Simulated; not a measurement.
in.yaml

```yaml
crystal:
  periodic: [false, false, false]
  atoms:
    - {symbol: Ga, position_ang: [0.000000, 0.000000, 0.000000]}
    - {symbol: O, position_ang: [0.000000, 0.000000, -1.685649]}
    - {symbol: O, position_ang: [0.000000, 0.000000, 1.685649]}
basis:
  gaussian: {orbitals: cc-pVDZ}
total_charge: 1
magnetization: {spin_polarized: false}
correlation: {method: bccd_t, electrons: outside_noble_gas}
scf: {lower_state_search: off}
output: {forces: true}
```

```sh
$ dft run in.yaml --threads 1 --pin off --events-out ev --progress --plain --max-ram 2393MiB
```

The program prints:

```
these checks for a lower state are left out or cut short: starts, cluster_reference, orbital_swaps, neighbouring_geometries, increment
582 factors; integrals over basis functions are off by at most 4.8e-4 eV
mean field evaluation 1: about -56384.9906 eV, gradient 4.7e1 eV
mean field evaluation 2: about -56385.1090 eV, gradient 4.7e1 eV
mean field evaluation 4: about -56390.4020 eV, gradient 2.6e0 eV
mean field evaluation 8: about -56390.5096 eV, gradient 3.2e-1 eV
mean field -56390.51084666 eV, -2072.3130507538 hartree, gradient 2.5e-6 eV, S^2 0.000000; 0 other end points of the search recorded, 0 dependent functions left out; unrestricted orbitals would lower it
16 core orbitals not correlated: weight in the atoms' cores, before any rotation towards them, 0.587 or more for the frozen orbitals, at most 0.405 for the correlated occupied ones
reference -56390.51084666 eV, -2072.3130507538 hartree; 7, 7 occupied and 32, 32 virtual orbitals, 582 factors
second order -15.25429663 eV of doubles, -0.00000000 eV of singles
cycle   1  -12.14518848 eV  change    -2.2e0 eV  update   1.4e-1
cycle   2  -12.98027183 eV  change   -8.4e-1 eV  update   9.7e-2
cycle   3  -13.39126154 eV  change   -4.1e-1 eV  update   7.6e-2
cycle   4  -13.63868749 eV  change   -2.5e-1 eV  update   6.1e-2
cycle   5  -14.42399683 eV  change   -7.9e-1 eV  update   5.0e-2
cycle   6  -14.16753568 eV  change    2.6e-1 eV  update   1.7e-2
...
cycle  22  -14.53774689 eV  change    6.5e-6 eV  update   3.2e-6
cycle  23  -14.53773810 eV  change    8.8e-6 eV  update   1.3e-6
cycle  24  -14.53773246 eV  change    5.6e-6 eV  update   6.0e-7
cycle  25  -14.53773584 eV  change   -3.4e-6 eV  update   3.3e-7
cycle  26  -14.53773769 eV  change   -1.8e-6 eV  update   2.0e-7
cycle  27  -14.53773562 eV  change    2.1e-6 eV  update   1.7e-7
cycle  28  -14.53773554 eV  change    7.6e-8 eV  update   7.3e-8
cycle  29  -14.53773446 eV  change    1.1e-6 eV  update   1.1e-7
cycle  30  -14.53773498 eV  change   -5.3e-7 eV  update   5.4e-8
perturbative correction -1.95136908 eV, -0.0717114909 hartree
WARN: these amplitudes may be one of several solutions (largest doubles amplitude 0.67, level shift 12.42 eV)
the calculation of the forces begins
mean field evaluation 16: about -56390.3727 eV, gradient 1.3e0 eV
Total energy: -56406.99995072 eV, -2072.9190141513 hartree
Atom 0 at     0.000000     0.000000     0.000000 Å, force     0.000000    -0.000000    -0.000000 eV/Å
Atom 1 at     0.000000     0.000000    -1.685649 Å, force    -0.000000    -0.000000    -4.596126 eV/Å
Atom 2 at     0.000000     0.000000     1.685649 Å, force     0.000000     0.000000     4.596126 eV/Å
Dipole moment:    -0.000000    -0.000000    -0.000000 e Å
Checks for a lower state left out: starts, cluster_reference, orbital_swaps, neighbouring_geometries, increment
```

Forces (eV/Å):
```
Ga   0.000  0.000  0.000
O    0.000  0.000 -4.596
O    0.000  0.000  4.596
```

The singles that turn the determinant into the Brueckner one have T1 = 0.072.

Ran on 1 thread of Arm Neoverse V1, shared host: 4.2 s wall, 0.15 GiB peak host memory.
